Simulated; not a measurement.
## Worked example: the interaction energy

The pair of H$_{2}$O (SMILES O, atoms 1–3) and C$_{2}$H$_{4}$O (SMILES CC=O, atoms 4–10), both closed shells, in one local arrangement (a lower one may exist), relaxed at PBE0-D4/def2-TZVP:

| atom | x (Å) | y (Å) | z (Å) |
| --- | --- | --- | --- |
| O1 | 0.2446 | -0.7155 | -2.6939 |
| H2 | 0.6894 | -0.3420 | -3.4564 |
| H3 | 0.0247 | 0.0401 | -2.1279 |
| C4 | -0.2009 | 0.2269 | 1.8198 |
| C5 | -0.0593 | 0.0630 | 0.3466 |
| O6 | -0.2652 | 0.9406 | -0.4547 |
| H7 | -0.9314 | -0.4976 | 2.1936 |
| H8 | -0.5084 | 1.2396 | 2.0753 |
| H9 | 0.7504 | -0.0158 | 2.3037 |
| H10 | 0.2561 | -0.9391 | -0.0059 |

Both fragments are computed in the basis of the whole pair.

Computed with an electronic-structure code (basis: def2-TZVPPD and def2-QZVPPD); correlated methods freeze the cores.

Energies in eV:

| quantity | pair | first fragment | second fragment |
| --- | --- | --- | --- |
| Hartree–Fock, triple zeta (X = 3) | -6232.81113 | -2069.78888 | -4162.84405 |
| Hartree–Fock, quadruple zeta (X = 4) | -6233.07771 | -2069.87524 | -4163.02460 |
| MP2 correlation, X = 3 | -22.70162 | -7.18642 | -15.46385 |
| MP2 correlation, X = 4 | -24.27286 | -7.72036 | -16.48881 |
| CCSD(T) correlation, X = 3 | -24.27963 | -7.55264 | -16.67388 |

Problem. Work out the interaction energy at the basis limit: extrapolate Hartree–Fock as E(X) = E∞ + A exp(−7.88 √X) and the MP2 correlation as E(X) = E∞ + B X^−2.97 (the exponents that Neese and Valeev fitted for def2-TZVPP and QZVPP, reused here for the diffuse sets), then add CCSD(T) − MP2 in triple zeta.

Solution. Each step is linear, so take the differences first (pair − first fragment − second fragment): Hartree–Fock -0.17820 (X = 3) and -0.17787 (X = 4); MP2 correlation -0.05135 and -0.06369; CCSD(T) correlation -0.05311.
Two points give E∞ = E(4) + w [E(4) − E(3)], with w = 1/(exp(7.88 (2 − √3)) − 1) = 0.1377 for Hartree–Fock and w = 1/((4/3)^2.97 − 1) = 0.7407 for the correlation.
Hartree–Fock: -0.17787 + 0.1377 × 0.00033 = -0.1778 eV.
MP2 correlation: -0.06369 + 0.7407 × (-0.01234) = -0.0728 eV.
CCSD(T) − MP2: -0.05311 − (-0.05135) = -0.0018 eV.
Sum: -0.1778 + (-0.0728) + (-0.0018) = -0.2524 eV, or -5.82 kcal/mol. Plain CCSD(T) in triple zeta gives -0.2313 eV, so the larger basis shifts the result by -0.0211 eV.

T1 diagnostic: at most 0.015.

For scale, one of the runs: CCSD(T)/def2-TZVPPD, 256 basis functions, launched by `dft run in.yaml --threads 4 --pin off --events-out ev --progress --plain --max-ram 9574MiB`. Hardware: 4 CPU threads of an Arm Neoverse V1, shared host. Wall time 2.2 min; peak host memory 6.1 GiB.
